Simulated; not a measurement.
## Reading a saddle point

A first-order saddle point of CH₂OS₂, singlet, PBE0-D4/def2-TZVP, with one imaginary mode of 1706i cm⁻¹:

```
6
angstrom
H 1.3495 0.6050 0.8176
S 1.4584 0.8575 -0.8020
C 0.1093 0.0734 -0.1357
S -1.2380 -0.5201 -1.0381
O 0.2129 -0.0243 1.1202
H -1.8922 -0.9913 0.0380
```

Computed with an electronic-structure code (basis: def2-TZVPP and def2-QZVPP); correlated methods freeze the cores. Extrapolation: Hartree–Fock as exp(−7.88 √X), correlation as X^−2.97.

Question: Which contacts change along the imaginary mode, and what lies on either side? (A judgement: the text doesn't fix the answer.)

Answer: Computed: The step is CH₂OS₂ ([O][C]([SH])[SH]) → CH₂OS₂ ([OH][C]([S])[SH]). Shortening one way: H1–O5; lengthening the same way: H1–S2.
```csv
pair,one side (Å),saddle (Å),other side (Å)
H1–O5,2.56,1.33,0.97
H1–S2,1.34,1.64,2.56
```

Question: Which side is lower, and how far does the saddle lie above each? (Judge from chemistry; the value comes from the calculation.)

Answer: By the calculation: The side with H1–S2 short is lower by 15.1 kJ/mol; the saddle lies 135.1 kJ/mol above it and 120.0 kJ/mol above the other (CCSD(T) at an estimated basis limit (MP2 extrapolated from triple and quadruple zeta, plus CCSD(T) − MP2 in triple zeta); electronic energies).

The T1 diagnostic stays at or below 0.020.

Labels in which every atom is bracketed show which atoms are joined, not bond orders.

For scale, one of the runs: CCSD(T)/def2-TZVPP, 174 basis functions, launched by `dft run in.yaml --threads 2 --pin off --events-out ev --progress --plain --max-ram 4352MiB`. Time: 39 s of wall clock on 2 CPU threads of an Arm Neoverse V1; the host was shared. Peak host memory: 1.5 GiB.
